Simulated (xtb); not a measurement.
# GFN1-xTB run of [C5H3]− (SMILES [C-]#CCC#C)

Aim: the vertical singlet–triplet gap of [C5H3]− at GFN1-xTB, from 2 runs. 

The results are computed with xtb 6.7.1.

### Step 1. The system as given

The species is [C5H3]− (8 atoms), meant as a singlet with charge -1. SMILES: `[C-]#CCC#C`. Geometry: relaxed at GFN2-xTB.

Bond lengths: C1–C2 1.224 Å, C2–C3 1.508 Å, C3–C4 1.442 Å, C4–C5 1.204 Å, C3–H6 1.108 Å, C3–H7 1.108 Å, C5–H8 1.052 Å. Angles: C1–C2–C3 176.3°, C2–C3–C4 110.7°, C3–C4–C5 175.2°, C2–C3–H6 110.3°, C2–C3–H7 110.4°, C4–C3–H6 109.0°, C4–C3–H7 108.9°, C4–C5–H8 177.8°, H6–C3–H7 107.5°.

### Step 2. Energy and forces at GFN1-xTB

.CHRG

```
-1
```

.UHF

```
0
```

input.xyz

```xyz
8

C      1.23559     1.54392     1.89672
C      0.63624     1.12918     0.91282
C     -0.11000     0.71081    -0.32911
C     -0.28565    -0.72023    -0.35932
C     -0.37176    -1.91950    -0.30516
H     -1.10519     1.19656    -0.36197
H      0.44387     1.02452    -1.23597
H     -0.44311    -2.96526    -0.21801
```

On the command line:

```bash
$ xtb --grad --gfn 1 -- input.xyz > out.txt 2> xtb.err
```

What it wrote:

```text
* xtb version 6.7.1
[...]
          :  # basis functions                  26          :
[...]
          :  # electrons                        24          :
[...]
          :  Hamiltonian                  GFN1-xTB          :
[...]
          :  net charge                         -1          :
          :  unpaired electrons                  0          :
[...]
   *** convergence criteria satisfied after 10 iterations ***
[...]
         ::                     SUMMARY                     ::
         :::::::::::::::::::::::::::::::::::::::::::::::::::::
         :: total energy             -12.184481677285 Eh    ::
         :: gradient norm              0.035867777044 Eh/a0 ::
         :: HOMO-LUMO gap              2.867832812615 eV    ::
         ::.................................................::
         :: SCC energy               -12.469220197170 Eh    ::
         :: -> electrostatic           0.137580023091 Eh    ::
         :: repulsion energy           0.287248777645 Eh    ::
         :: dispersion energy         -0.002510257760 Eh    ::
         :: halogen bond corr.         0.000000000000 Eh    ::
         :: add. restraining           0.000000000000 Eh    ::
         :: total charge              -1.000000000000 e     ::
         :::::::::::::::::::::::::::::::::::::::::::::::::::::
[...]
        12        2.0000           -0.1252639              -3.4086 (HOMO)
        13                         -0.0198730              -0.5408 (LUMO)
[...]
     #   Z sym  total        # sym  WBO       # sym  WBO       # sym  WBO
 ---------------------------------------------------------------------------
     1   6 C    3.070 --     2 C    2.934
     2   6 C    3.926 --     1 C    2.934     3 C    0.926
     3   6 C    3.966 --     4 C    1.066     6 H    0.951     7 H    0.951
                             2 C    0.926
     4   6 C    3.973 --     5 C    2.839     3 C    1.066
     5   6 C    3.973 --     4 C    2.839     8 H    0.986
     6   1 H    1.025 --     3 C    0.951
     7   1 H    1.024 --     3 C    0.951
     8   1 H    0.999 --     5 C    0.986
 ---------------------------------------------------------------------------
[...]
          | TOTAL ENERGY              -12.184481677285 Eh   |
          | GRADIENT NORM               0.035867777044 Eh/α |
          | HOMO-LUMO GAP               2.867832812615 eV   |
           -------------------------------------------------
[...]
```

Standard error:

```text
normal termination of xtb
```

It took 0.025 s on 1 thread of Intel Xeon 6975P-C (Granite Rapids), shared host.

### Step 3. The triplet

mol.coord

```
$coord
      2.334926702326      2.917585958332      3.584281335100  c
      1.202319349532      2.133840945405      1.724979801081  c
     -0.207869873709      1.343236226645     -0.621927764876  c
     -0.539800267499     -1.361037446739     -0.679016391101  c
     -0.702524584091     -3.627329296219     -0.576668824191  c
     -2.088506415675      2.261170691682     -0.684024165331  h
      0.838792734938      1.936062209202     -2.335644798254  h
     -0.837356543083     -5.603529288308     -0.411979192430  h
$end
```

On the command line:

```bash
$ xtb --json --grad --gfn 1 --chrg -1 -u 2 -- mol.coord | tee xtb.out
```

What it wrote:

```text
* xtb version 6.7.1
[...]
          :  # basis functions                  26          :
[...]
          :  # electrons                        24          :
[...]
          :  Hamiltonian                  GFN1-xTB          :
[...]
          :  net charge                         -1          :
          :  unpaired electrons                  2          :
[...]
   *** convergence criteria satisfied after 14 iterations ***
[...]
         ::                     SUMMARY                     ::
         :::::::::::::::::::::::::::::::::::::::::::::::::::::
         :: total energy             -12.008994691502 Eh    ::
         :: gradient norm              0.149421527465 Eh/a0 ::
         :: HOMO-LUMO gap              0.288426778288 eV    ::
         ::.................................................::
         :: SCC energy               -12.293733211380 Eh    ::
         :: -> electrostatic           0.113335742989 Eh    ::
         :: repulsion energy           0.287248777638 Eh    ::
         :: dispersion energy         -0.002510257760 Eh    ::
         :: halogen bond corr.         0.000000000000 Eh    ::
         :: add. restraining           0.000000000000 Eh    ::
         :: total charge              -0.999999999936 e     ::
         :::::::::::::::::::::::::::::::::::::::::::::::::::::
[...]
        13        0.9962            0.0229265               0.6239 (HOMO)
        14        0.0038            0.0335260               0.9123 (LUMO)
[...]
     #   Z sym  total        # sym  WBO       # sym  WBO       # sym  WBO
 ---------------------------------------------------------------------------
     1   6 c    3.047 --     2 c    2.645     5 c    0.143     4 c    0.143
     2   6 c    3.884 --     1 c    2.645     3 c    0.956     4 c    0.129
                             5 c    0.114
     3   6 c    3.993 --     4 c    1.039     2 c    0.956     6 h    0.956
                             7 h    0.955
     4   6 c    3.869 --     5 c    2.510     3 c    1.039     1 c    0.143
                             2 c    0.129
     5   6 c    3.825 --     4 c    2.510     8 h    0.987     1 c    0.143
                             2 c    0.114
     6   1 h    1.058 --     3 c    0.956
     7   1 h    1.057 --     3 c    0.955
     8   1 h    1.000 --     5 c    0.987
 ---------------------------------------------------------------------------
[...]
          | TOTAL ENERGY              -12.008994691502 Eh   |
          | GRADIENT NORM               0.149421527465 Eh/α |
          | HOMO-LUMO GAP               0.288426778288 eV   |
           -------------------------------------------------
[...]
```

Standard error:

```text
normal termination of xtb
```

Wall time 0.025 s (1 thread of Intel Xeon 6975P-C (Granite Rapids), shared host).

### Step 4. Summary of results

Level: GFN1-xTB.

| quantity | value |
| --- | --- |
| singlet: total energy | -12.18448 Eh |
| singlet: HOMO energy | -3.41 eV |
| singlet: LUMO energy | -0.54 eV |
| singlet: HOMO–LUMO gap | 2.87 eV |
| singlet: dispersion energy | -6.59 kJ/mol |
| singlet: largest force on an atom | 1.318 eV/Å |
| triplet: total energy | -12.00899 Eh |
| triplet: HOMO energy (partly filled) | 0.62 eV |
| triplet: LUMO energy | 0.91 eV |
| triplet: dispersion energy | -6.59 kJ/mol |
| triplet: largest force on an atom | 5.040 eV/Å |
| vertical energy of the triplet above the singlet | 4.775 eV |

**Reading.** The method runs without spin polarisation, so open shells lack the exchange term that lowers high spin: such gaps come out too high and can have the wrong sign. The largest force (singlet) is 1.32 eV/Å: the shape isn't a stationary point for this species at this level. At this shape the triplet lies 4.78 eV (461 kJ/mol) above the singlet. For an anion a state so high probably lies above electron detachment. Mulliken charges (singlet) run from -0.65 on C1 to +0.02 on H8. The HOMO (triplet) lies at positive energy, 0.62 eV: the electron is unbound at this level or held by a compact basis; values depend on the basis.
